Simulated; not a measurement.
## Relaxing WC

These are results of DFT PBE, scalar-relativistic, plane waves, PAW, not measurements. Cutoff 420 eV, Γ-centred k mesh, Gaussian smearing, no spin polarisation in the final step.

The start puts WC on the sites of a reported NbP cell (I4_1/amd, No. 141), with W in place of Nb, C in place of P, at a guessed volume.

```
CELL_PARAMETERS angstrom
-1.43694 1.43694 4.91802
1.43694 -1.43694 4.91802
1.43694 1.43694 -4.91802
ATOMIC_POSITIONS crystal
W 0.00000 0.00000 0.00000
W 0.75000 0.25000 0.50000
C 0.50000 0.50000 0.00000
C 0.25000 0.75000 0.50000
```

Cell and atoms relax at zero pressure; the relaxation can't lower the symmetry of the start. After a coarse first stage the cell is made exact in the group found at 0.06 Å.

Formation energies are uncorrected and refer to the elements' standard structures at the same level.

Task: What does it relax into?

Result: It keeps I4_1/amd (No. 141). Conventional cell: a = 2.991 Å, c = 10.253 Å. Around W lie 4 C at 2.11 Å; around C lie 4 W at 2.11 Å.

```cif
data_structure
_symmetry_space_group_name_H-M 'I4_1/amd:1'
_symmetry_Int_Tables_number 141
_cell_length_a 2.9908
_cell_length_b 2.9908
_cell_length_c 10.2526
_cell_angle_alpha 90.000
_cell_angle_beta 90.000
_cell_angle_gamma 90.000
_cell_volume 91.71
loop_
_atom_site_label
_atom_site_type_symbol
_atom_site_symmetry_multiplicity
_atom_site_Wyckoff_symbol
_atom_site_fract_x
_atom_site_fract_y
_atom_site_fract_z
_atom_site_occupancy
W1 W 4 a 0.00000 0.00000 0.00000 1
C1 C 4 b 0.50000 0.50000 0.00000 1
```

Task: What are its volume, energy, density and gap?

Result: The volume per atom is 11.46 Å³ and the density is 14.19 g/cm³. The energy over the elements is 0.60 eV/atom and the gap on the 22×22×22 mesh is 0 eV (a metal).

The final run used a 22×22×22 mesh on its 4-atom cell and 0.10 eV smearing. The k mesh leaves about 4 meV/atom of noise in metals. Spin–orbit coupling is left out. A structure relaxed within its symmetry needn't be a true minimum.

Timing: 5 timed runs behind this took 2.5 s to 7 min of wall time each (median 5.8 s), on one thread (processor not recorded). For example: PBE single point, 5.8 s; PBE cell relaxation (2 runs), 41 s to 7 min each. Launch command of the longest: `dft run input.yaml --threads 1 --pin off --max-ram 2560MiB --backend cpu --events-out ev --progress --plain --runs-dir out`. Each time covers all that its run computed. The program was a development build.
